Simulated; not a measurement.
# Ligand exchange: C2H5F + SiH3(SH) → C2H6S + SiH3F

Species: C2H5F `CCF`, singlet; SiH3(SH) (sulfanylsilane), singlet; C2H6S (ethanethiol) `CCS`, singlet; SiH3F `F[SiH3]`, singlet. The partners trade F for SH: C–F and Si–SH bonds give way to C–SH and Si–F.

Shapes, held fixed at every level: PBE0-D4/def2-TZVP. Flexible molecules stand in one conformer, not always the lowest. Programs: an electronic-structure code. The zero-point and thermal change to 298 K, harmonic and unscaled (PBE0-D4/def2-TZVP), is +0.2 kJ/mol.

Problem. Estimate ΔH(298 K) of this reaction.

Solution. The highest level, CCSD(T)/CBS estimate, gives ΔH(298 K) = -103.7 kJ/mol; the levels span -109.7 to -85.3. The column of differences is taken from that level and isn't an error. No measured value is set beside it here. The CBS estimate extrapolates MP2 from def2-TZVPP and def2-QZVPP and adds CCSD(T) − MP2 in the triple-zeta set, cores frozen. Core time is wall time times threads, on shared x86 and Arm servers, and rough.

| level | kind | ΔH(298 K) (kJ/mol) | less CCSD(T)/CBS estimate | core time (sum over the molecules) |
| --- | --- | --- | --- | --- |
| r2SCAN-D4/def2-TZVPP | meta-GGA | -92.0 | +11.7 | 24 s |
| PBE0-D4/def2-TZVPP | global hybrid | -88.1 | +15.6 | 15 s |
| r2SCAN0-D4/def2-TZVPP | global hybrid | -94.0 | +9.7 | 22 s |
| MP2/def2-TZVPP | perturbation theory | -109.7 | -6.0 | – |
| CCSD(T)/def2-SVP | coupled cluster or CI | -85.3 | +18.4 | 7.5 s |
| CCSD(T)/def2-TZVPP | coupled cluster or CI | -100.8 | +2.9 | 96 s |
| CCSD(T)/CBS estimate | coupled cluster or CI | -103.7 | 0.0 | 3.2 min |

Cost: 24 of the runs behind this (inputs of 5 to 9 atoms) needed 0.25 to 50 s of wall time each (median 2.3 s), on 2 to 4 threads of Intel Xeon Platinum 8259CL (where recorded). For example: CCSD(T)/def2-SVP single point (4 runs), 0.25 to 1.1 s each; PBE0-D4/def2-TZVP vibrational analysis (4 runs), 7.5 to 50 s each. This isn't a like-for-like benchmark. Some hosts were shared, so the times are rough. The program was a development build.
